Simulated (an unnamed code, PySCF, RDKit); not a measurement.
Noncovalent pair: C2H4 (SMILES C=C) (first 6 atoms) with CH2O (SMILES C=O); geometry from B3LYP-D3(BJ)/def2-TZVP, rigid monomers moved along the line of their centres of mass till C2···C7 is 2.96 Å.
(charge 0, multiplicity 1):
| atom | x (Å) | y (Å) | z (Å) |
|---|---|---|---|
| C | -0.6414 | -0.4697 | 0.3149 |
| C | 0.2091 | 0.5451 | 0.2464 |
| H | -0.3536 | -1.4234 | 0.7403 |
| H | -1.6558 | -0.3890 | -0.0569 |
| H | -0.0744 | 1.4980 | -0.1843 |
| H | 1.2247 | 0.4600 | 0.6134 |
| C | -0.1825 | 0.2085 | 3.1605 |
| O | 0.7098 | -0.5057 | 3.5252 |
| H | -0.0255 | 1.2800 | 2.9332 |
| H | -1.2182 | -0.1594 | 3.0326 |

Monomers are frozen at their geometry in the pair; levels with a basis set take the counterpoise correction. Rows marked so take none.

Rows in 6-31G* carry no dispersion term and start afresh at each structure (6-31G* with six Cartesian d functions).

Programs: unnamed code; PySCF for 6-31G* rows, the dispersion terms; RDKit for the force fields. Values without a source in brackets are computed.

Question: One of these levels gives -0.08 kcal/mol for the interaction energy. Which?
A) M06-2X/6-31G* (no counterpoise)
B) BP86/6-31G* (no counterpoise)
C) B3LYP-D3(BJ)/def2-TZVPPD
D) MMFF94

Answer: B, BP86/6-31G* (no counterpoise). The others give 2.53 (MMFF94), -1.36 (B3LYP-D3(BJ)/def2-TZVPPD), -2.41 (M06-2X/6-31G* (no counterpoise))
